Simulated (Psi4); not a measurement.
# BH (SMILES [BH]): CCSD/cc-pVDZ (sweep point 1)

Aim: the energy change on altering one bond length of BH at CCSD/cc-pVDZ (sweep point 1), from 2 runs. 

The results are computed with Psi4 1.11.

## 1. The molecule

BH: 2 atoms, total charge 0, spin state singlet. SMILES: `[BH]`. The bond length is the measured one.

Bond lengths: B1–H2 1.232 Å.

## 2. A single-point energy at CCSD/cc-pVDZ (sweep point 1)

bh.in

```
memory 1600 MB

molecule system {
  B      0.00000000     0.00000000     0.00000000
  H      0.00000000     0.00000000     2.32889848
  units au
  symmetry c1
}

set basis cc-pVDZ
set puream true
set scf_type pk
set num_frozen_docc 0

energy('ccsd')
```

Command:

```bash
psi4 -n 1 bh.in bh.out
```

bh.out:

```text
Psi4 1.11 release

   => Loading Basis Set <=

    Name: CC-PVDZ
    Role: ORBITAL
    Keyword: BASIS

         ---------------------------------------------------------
                                   SCF
                              RHF Reference
                        1 Threads,   1525 MiB Core
         ---------------------------------------------------------

  ==> Geometry <==

    Molecular point group: c1
    Full point group: C_inf_v

    Geometry (in Bohr), charge = 0, multiplicity = 1:

       Center              X                  Y                   Z               Mass
    ------------   -----------------  -----------------  -----------------  -----------------
         B            0.000000000000     0.000000000000    -0.195314697358    11.009305360000
         H            0.000000000000     0.000000000000     2.133583782642     1.007825032230

  Running in c1 symmetry.

  Rotational constants: A = ************  B =     12.02123  C =     12.02123 [cm^-1]
  Rotational constants: A = ************  B = 360387.34609  C = 360387.34609 [MHz]
  Nuclear repulsion =    2.146937723107621

  Charge       = 0
  Multiplicity = 1
  Electrons    = 6
  Nalpha       = 3
  Nbeta        = 3

  ==> Algorithm <==

[... 65 lines left out ...]
   @RHF iter SAD:   -24.46326312912679   -2.44633e+01   0.00000e+00
[... 2 lines left out ...]
   @RHF iter   3:   -25.12532849255896   -9.72323e-05   8.13227e-05 DIIS
[... 2 lines left out ...]
   @RHF iter   6:   -25.12533182920070   -4.07590e-09   3.09019e-07 DIIS
[... 2 lines left out ...]
  Energy and wave function converged.
[... 29 lines left out ...]
    Nuclear Repulsion Energy =              2.1469377231076212
[... 2 lines left out ...]
    Total Energy =                        -25.1253318292629757
[... 16 lines left out ...]
 Dipole Z            :         -0.4998481            1.1570103            0.6571622
[... 93 lines left out ...]
	Nuclear Rep. energy          =      2.14693772310762
[... 2 lines left out ...]
	Two-electron energy          =      9.91500981556728
[... 21 lines left out ...]
    E_Convergence   =     1.0e-06
[... 28 lines left out ...]
    Iterations converged.

    Largest TIA Amplitudes:
              2   2         0.0190923322
              2   7        -0.0097353153
              1   2         0.0095190058
              1   7        -0.0063582715
              2   3         0.0063409126
              2   6        -0.0054189011
              1  12        -0.0047471754
              1  15        -0.0019740838
              2  12        -0.0019712218
              2  15         0.0012815999

    Largest TIjAb Amplitudes:
      2   2   0   0        -0.1189690497
      2   2   1   1        -0.1189690497
      2   2   6   6        -0.0558494961
      1   1   0   0        -0.0487203402
      1   1   1   1        -0.0487203402
      1   2   0   0        -0.0459869280
      1   2   1   1        -0.0459869280
      2   1   0   0        -0.0459869280
      2   1   1   1        -0.0459869280
      2   2   0   8        -0.0402966029

    SCF energy       (wfn)                    =  -25.125331829262976
    Reference energy (file100)                =  -25.125331829262969

    Opposite-spin MP2 correlation energy      =   -0.057791181413340
    Same-spin MP2 correlation energy          =   -0.003993675283818
    Singles MP2 correlation energy            =   -0.000000000000000
    MP2 correlation energy                    =   -0.061784856697158
      * MP2 total energy                      =  -25.187116685960127

    Opposite-spin CCSD correlation energy     =   -0.084738972328632
    Same-spin CCSD correlation energy         =   -0.004258806814578
    Singles CCSD correlation energy           =    0.000000000000000
    CCSD correlation energy                   =   -0.088997779143210
      * CCSD total energy                     =  -25.214329608406178

    Psi4 run time: 0:00:02.49
```

It took 3.6 s on 1 thread of Intel Xeon Platinum 8488C (Sapphire Rapids), shared host; peak memory 0.2 GiB.

## 3. The distorted shape at the same level

calc.in

```
memory 1600 MB

molecule molecule1 {
  B      0.00000000     0.00000000    -1.16444924
  H      0.00000000     0.00000000     2.32889848
  units au
  symmetry c1
}

set reference rhf
set puream true
set scf_type pk
set num_frozen_docc 0

e = energy("ccsd/cc-pVDZ")
```

Command:

```bash
psi4 -n 1 calc.in calc.out
```

calc.out, cut to the lines that bear on the results:

```text
[...]
  Running in c1 symmetry.
[...]
  Nuclear repulsion =    1.431291815405081
[...]
  Multiplicity = 1
[...]
  Nalpha       = 3
  Nbeta        = 3
[...]
   @RHF iter   3:   -25.06405948629518   -1.04519e-04   1.15739e-04 DIIS/ADIIS
[...]
   @RHF iter   6:   -25.06406626119704   -2.70063e-09   2.25289e-07 DIIS
[...]
      * MP2 total energy                      =  -25.130700453924298
[...]
      * CCSD total energy                     =  -25.164013591808594
[...]
```

Run time: 3.6 s. Hardware: 1 thread of Intel Xeon Platinum 8488C (Sapphire Rapids), shared host; peak memory 0.2 GiB.

## 4. Summary of results

Level: CCSD/cc-pVDZ (sweep point 1).

| quantity | value |
| --- | --- |
| first shape: total energy | -25.21433 Eh |
| first shape: HOMO energy (Hartree–Fock orbitals) | -9.38 eV |
| first shape: LUMO energy (Hartree–Fock orbitals) | 1.60 eV |
| first shape: HOMO–LUMO gap (Hartree–Fock orbitals) | 10.98 eV |
| first shape: correlation energy | -89.0 mEh |
| first shape: T1 diagnostic | 0.011 |
| distorted shape: total energy | -25.16401 Eh |
| distorted shape: HOMO energy (Hartree–Fock orbitals) | -9.34 eV |
| distorted shape: LUMO energy (Hartree–Fock orbitals) | 1.03 eV |
| distorted shape: HOMO–LUMO gap (Hartree–Fock orbitals) | 10.37 eV |
| distorted shape: correlation energy | -99.9 mEh |
| distorted shape: T1 diagnostic | 0.019 |
| energy change with the B1–H2 bond stretched from 1.232 to 1.849 Å | 1.369 eV |

In words: One bond (distorted shape) is far stretched, which a spin-restricted single reference describes badly; a broken-symmetry solution may lie lower. With the B1–H2 bond stretched from 1.232 to 1.849 Å the energy rises by 1.37 eV (32 kcal/mol). The first shape isn't relaxed at this level, so the change isn't measured from a minimum. 
